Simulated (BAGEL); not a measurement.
# C3H2FN (SMILES C=C(F)C#N) at B3LYP/6-31G(d) (density fitting with qzvpp-jkfit, spherical functions)

What is the energy change on altering one bond length of C3H2FN at B3LYP/6-31G* (density fitting with qzvpp-jkfit, spherical functions)? 

The results are computed with BAGEL 1.2.2.

2 further runs of the same task are left out: 2 set aside as unsound or not needed.

## Step 1: The molecule

C3H2FN has 7 atoms, charge 0, and is taken as a singlet. As SMILES, `C=C(F)C#N`. Geometry: relaxed at GFN2-xTB.

Bond lengths: C1–C2 1.327 Å, C2–F3 1.346 Å, C2–C4 1.421 Å, C4–N5 1.145 Å, C1–H6 1.074 Å, C1–H7 1.076 Å. Angles: C1–C2–F3 121.3°, C1–C2–C4 124.0°, F3–C2–C4 114.6°, C2–C4–N5 179.4°, C2–C1–H6 120.6°, C2–C1–H7 120.9°, H6–C1–H7 118.5°.

## Step 2: A single-point energy at B3LYP/6-31G(d) (density fitting with qzvpp-jkfit, spherical functions)

dft.json reads:

```json
{ "bagel" : [

{
  "title" : "molecule",
  "basis" : "6-31gs.json",
  "df_basis" : "qzvpp-jkfit",
  "angstrom" : "true",
  "geometry" : [
    { "atom" : "C", "xyz" : [    0.811480,   -0.135480,    0.675270 ] },
    { "atom" : "C", "xyz" : [   -0.170530,   -0.354170,   -0.189770 ] },
    { "atom" : "F", "xyz" : [   -0.473520,   -1.597990,   -0.604850 ] },
    { "atom" : "C", "xyz" : [   -0.979290,    0.671270,   -0.750470 ] },
    { "atom" : "N", "xyz" : [   -1.623990,    1.504920,   -1.196950 ] },
    { "atom" : "H", "xyz" : [    1.043180,    0.862200,    0.998460 ] },
    { "atom" : "H", "xyz" : [    1.392680,   -0.950760,    1.068310 ] }
  ]
},
{ "title" : "ks", "xc_func" : "b3lyp" },
{ "title" : "print", "file" : "orbitals.molden", "orbitals" : "true" }

]}
```

The basis set 6-31G* is read from a file made from the Basis Set Exchange's data (not shown).

Run with:

```bash
$ BAGEL_NUM_THREADS=1 BAGEL dft.json > dft.out
```

The program printed:

```text
* using 1 threads per process

  ===============================================================
  ===============================================================

  *** Geometry ***

  { "atom" : "C", "xyz" : [      1.533475,     -0.256020,      1.276075 ] },
  { "atom" : "C", "xyz" : [     -0.322255,     -0.669284,     -0.358613 ] },
  { "atom" : "F", "xyz" : [     -0.894823,     -3.019763,     -1.143001 ] },
  { "atom" : "C", "xyz" : [     -1.850590,      1.268516,     -1.418183 ] },
  { "atom" : "N", "xyz" : [     -3.068896,      2.843887,     -2.261908 ] },
  { "atom" : "H", "xyz" : [      1.971324,      1.629322,      1.886816 ] },
  { "atom" : "H", "xyz" : [      2.631784,     -1.796676,      2.018813 ] },

  Number of auxiliary basis functions:      415

  Since a DF basis is specified, we compute 2- and 3-index integrals:
    o Being stored without compression. Storage requirement is 0.018 GB

  Number of basis functions:       74
  Number of electrons      :       36

    * METHOD: MOLECULE                             0.41

  *** Kohn-Sham DFT ***

    * Removing 12251 points whose weight is below 1.00e-10
    * Grid points: 92091

  === Nuclear Repulsion ===
   142.2618623966

       - DIIS with orbital gradients will be used.

  === KS iteration (b3lyp / 6-31gs.json) ===
      0       -236.39124578          0.16090554           0.62
      1       -210.60284486          0.16983698           0.56
      2       -191.49236825          0.21265949           0.55
      3       -252.46635089          0.17264422           0.49
      4       -263.55100874          0.10769771           0.58
      5       -265.65218802          0.10086183           0.59
      6       -263.98280346          0.10883843           0.55
      7       -236.87614811          0.18603949           0.52
      8       -268.97869440          0.05671227           0.58
      9       -269.70801403          0.03142543           0.65
     10       -270.04126993          0.00493979           0.63
     11       -270.04632216          0.00340095           0.55
     12       -270.04970861          0.00138350           0.61
     13       -270.05028089          0.00048549           0.58
     14       -270.05036570          0.00005837           0.52
     15       -270.05036613          0.00005333           0.45
     16       -270.05036694          0.00001332           0.58
     17       -270.05036699          0.00000592           0.52
     18       -270.05036700          0.00000324           0.51
     19       -270.05036700          0.00000103           0.48
     20       -270.05036700          0.00000093           0.56
     21       -270.05036701          0.00000008           0.51
     22       -270.05036701          0.00000007           0.49
     23       -270.05036701          0.00000002           0.52
     24       -270.05036701          0.00000001           0.54
    * SCF iteration converged.

    * Permanent dipole moment:
           (   -0.918934,     0.417673,    -0.732103) a.u.

    * METHOD: KS                                  14.92

    * METHOD: PRINT                                0.01

  ===============================================================
```

Wall time 16 s (1 thread of Intel Xeon at 2.50GHz (Skylake/Cascade Lake), shared host); peak memory 0.33 GiB.

## Step 3: The distorted shape, same level

input.json reads:

```json
{ "bagel" : [

{
  "title" : "molecule",
  "basis" : "6-31gs.json",
  "df_basis" : "qzvpp-jkfit",
  "angstrom" : true,
  "geometry" : [
    { "atom" : "C", "xyz" : [       0.776728,      -0.285119,       0.626796 ] },
    { "atom" : "C", "xyz" : [      -0.205282,      -0.503809,      -0.238244 ] },
    { "atom" : "F", "xyz" : [      -0.508272,      -1.747629,      -0.653324 ] },
    { "atom" : "C", "xyz" : [      -1.014042,       0.521631,      -0.798944 ] },
    { "atom" : "N", "xyz" : [      -1.658742,       1.355281,      -1.245424 ] },
    { "atom" : "H", "xyz" : [       1.043180,       0.862200,       0.998460 ] },
    { "atom" : "H", "xyz" : [       1.357928,      -1.100399,       1.019836 ] }
  ]
},

{ "title" : "ks", "xc_func" : "b3lyp" },

{ "title" : "print", "file" : "orbitals.molden", "orbitals" : true }

]}
```

The basis set 6-31G* is read from a file made from the Basis Set Exchange's data (not shown).

Run with:

```bash
$ BAGEL_NUM_THREADS=1 BAGEL input.json > input.out
```

The program printed:

```text
* using 1 threads per process

  ===============================================================
  ===============================================================

  *** Geometry ***

  { "atom" : "C", "xyz" : [      1.467803,     -0.538797,      1.184473 ] },
  { "atom" : "C", "xyz" : [     -0.387927,     -0.952061,     -0.450216 ] },
  { "atom" : "F", "xyz" : [     -0.960495,     -3.302540,     -1.234603 ] },
  { "atom" : "C", "xyz" : [     -1.916262,      0.985740,     -1.509785 ] },
  { "atom" : "N", "xyz" : [     -3.134568,      2.561110,     -2.353510 ] },
  { "atom" : "H", "xyz" : [      1.971324,      1.629322,      1.886816 ] },
  { "atom" : "H", "xyz" : [      2.566112,     -2.079453,      1.927211 ] },

  Number of auxiliary basis functions:      415

  Since a DF basis is specified, we compute 2- and 3-index integrals:
    o Being stored without compression. Storage requirement is 0.018 GB

  Number of basis functions:       74
  Number of electrons      :       36

    * METHOD: MOLECULE                             0.57

  *** Kohn-Sham DFT ***

    * Removing 12066 points whose weight is below 1.00e-10
    * Grid points: 92276

  === Nuclear Repulsion ===
   141.6588323895

       - DIIS with orbital gradients will be used.

  === KS iteration (b3lyp / 6-31gs.json) ===
      0       -236.49308313          0.16089130           0.65
      1       -210.76063042          0.16875065           0.60
      2       -191.64473130          0.21223522           0.67
      3       -251.91294763          0.17275979           0.65
      4       -263.31695890          0.10979450           0.69
      5       -265.31379618          0.10243281           0.85
      6       -263.86003345          0.10969412           0.73
      7       -234.64953803          0.17921902           0.85
      8       -269.09196422          0.05250273           0.76
      9       -269.72797462          0.03031975           0.68
     10       -270.02238626          0.00665822           0.69
     11       -270.03160538          0.00447452           0.68
     12       -270.03839840          0.00107078           0.68
     13       -270.03870093          0.00029836           0.68
     14       -270.03873306          0.00007283           0.63
     15       -270.03873482          0.00002143           0.74
     16       -270.03873487          0.00001585           0.65
     17       -270.03873497          0.00000401           0.58
     18       -270.03873497          0.00000207           0.60
     19       -270.03873497          0.00000107           0.60
     20       -270.03873498          0.00000012           0.59
     21       -270.03873498          0.00000007           0.66
     22       -270.03873498          0.00000002           0.66
     23       -270.03873498          0.00000000           0.64
    * SCF iteration converged.

    * Permanent dipole moment:
           (   -0.923658,     0.421669,    -0.735635) a.u.

    * METHOD: KS                                  17.63

    * METHOD: PRINT                                0.01

  ===============================================================
```

It took 19 s on 1 thread of Intel Xeon at 2.50GHz (Skylake/Cascade Lake), shared host; peak memory 0.33 GiB.

## Step 4: Outcome

Level: B3LYP/6-31G* (density fitting with qzvpp-jkfit, spherical functions).

| quantity | value |
| --- | --- |
| first shape: total energy | -270.05037 Eh |
| first shape: dipole moment | 3.17 D |
| first shape: HOMO energy | -7.92 eV |
| first shape: LUMO energy | -1.59 eV |
| first shape: HOMO–LUMO gap | 6.32 eV |
| distorted shape: total energy | -270.03873 Eh |
| distorted shape: dipole moment | 3.19 D |
| distorted shape: HOMO energy | -7.92 eV |
| distorted shape: LUMO energy | -1.58 eV |
| distorted shape: HOMO–LUMO gap | 6.34 eV |
| energy change with the C1–H6 bond stretched from 1.074 to 1.235 Å | 0.317 eV |

In words: With the C1–H6 bond stretched from 1.074 to 1.235 Å the energy rises by 0.32 eV (7.3 kcal/mol). The first shape isn't relaxed at this level, so the change isn't measured from a minimum.
